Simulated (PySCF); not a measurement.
# FCI/STO-3G run of SiH3O (SMILES [O][SiH3])

What is the energy change on altering one bond length of SiH3O at FCI/STO-3G? The job is set up through a Python script.

The calculation is run with PySCF 2.14.0.

15 further runs of the same task are left out: 6 that didn't finish, 9 set aside as unsound or not needed.

## (1) Starting point

SiH3O: 5 atoms, total charge 0, spin state doublet. SMILES: `[O][SiH3]`. The coordinates come from a GFN2-xTB relaxation.

Bond lengths: O1–Si2 1.530 Å, Si2–H3 1.490 Å, Si2–H4 1.494 Å, Si2–H5 1.496 Å. Angles: O1–Si2–H3 115.3°, O1–Si2–H4 114.5°, O1–Si2–H5 114.3°, H3–Si2–H4 104.6°, H3–Si2–H5 104.2°, H4–Si2–H5 102.6°.

## (2) The energy at FCI/STO-3G

File run.py:

```python
from pyscf import gto, scf, mcscf

molecule = gto.M(
    atom=[
    ('O', (-1.416610, 0.267850, 0.690210)),
    ('Si', (-0.065850, 0.007840, 0.019870)),
    ('H', (-0.120650, -0.242400, -1.447490)),
    ('H', (0.685890, -1.159260, 0.572930)),
    ('H', (0.917210, 1.125960, 0.164480)),
],
    basis='sto-3g',
    max_memory=1860,
    spin=1,
    verbose=3,
)

hf = scf.ROHF(molecule)
hf.conv_tol = 1e-10
hf.kernel()
if not hf.converged:
    hf = hf.newton().run(hf.mo_coeff, hf.mo_occ)

cas = mcscf.CASCI(hf, hf.mo_coeff.shape[-1] - 6, (molecule.nelec[0] - 6, molecule.nelec[1] - 6))  # full CI above the frozen core
cas.fix_spin_(ss=0.75)
cas.kernel()
etot = cas.e_tot
print('E = %.10f Eh' % etot)
```

Launch:

```bash
OMP_NUM_THREADS=1 python run.py
```

The program printed:

```text
converged SCF energy = -361.129551905858
CASCI E = -361.210600532149  E(CI) = -37.7354947980490  S^2 = 0.7500000
E = -361.2106005321 Eh
```

Wall time 3.3 s (1 thread of Arm Neoverse V1, shared host); peak memory 0.15 GiB.

## (3) The distorted shape, same level

File run.py:

```python
from pyscf import gto, mcscf

mol = gto.M(
    atom='''
O   -1.613224   0.044224   0.661288
Si  -0.262464  -0.215786  -0.009052
H   -0.317264  -0.466026  -1.476412
H    0.489276  -1.382886   0.544008
H    0.917210   1.125960   0.164480
''',
    verbose=3,
    max_memory=1860,
    basis='sto-3g',
    spin=1,
)

mf = mol.ROHF()
mf.conv_tol = 1e-10
mf.kernel()
if not mf.converged:
    mf = mf.newton().run(mf.mo_coeff, mf.mo_occ)

cas = mcscf.CASCI(mf, mf.mo_coeff.shape[-1] - 6, (mol.nelec[0] - 6, mol.nelec[1] - 6))  # full CI above the frozen core
cas.fix_spin_(ss=0.75)
cas.kernel()
e_final = cas.e_tot
print('Final energy', e_final)
```

Launch:

```bash
OMP_NUM_THREADS=1 python run.py
```

The program printed:

```text
converged SCF energy = -361.083474414455
CASCI E = -361.178813677937  E(CI) = -37.3120896590610  S^2 = 0.7500000
Final energy -361.178813677937
```

It took 7.8 s on 1 thread of Arm Neoverse V1, shared host; peak memory 0.15 GiB.

## (4) Outcome

Level: FCI/STO-3G, 6 core orbitals frozen.

| quantity | value |
| --- | --- |
| first shape: total energy | -361.21060 Eh |
| first shape: dipole moment (Hartree–Fock density) | 0.51 D |
| first shape: correlation energy (6 core orbitals frozen) | -81.0 mEh |
| distorted shape: total energy | -361.17881 Eh |
| distorted shape: dipole moment (Hartree–Fock density) | 0.66 D |
| distorted shape: correlation energy (6 core orbitals frozen) | -95.3 mEh |
| energy change with the Si2–H5 bond stretched from 1.496 to 1.795 Å | 0.865 eV |

With the Si2–H5 bond stretched from 1.496 to 1.795 Å the energy rises by 0.86 eV (83.5 kJ/mol). The first shape isn't relaxed at this level, so the change isn't measured from a minimum. The minimal basis adds a large error of its own.
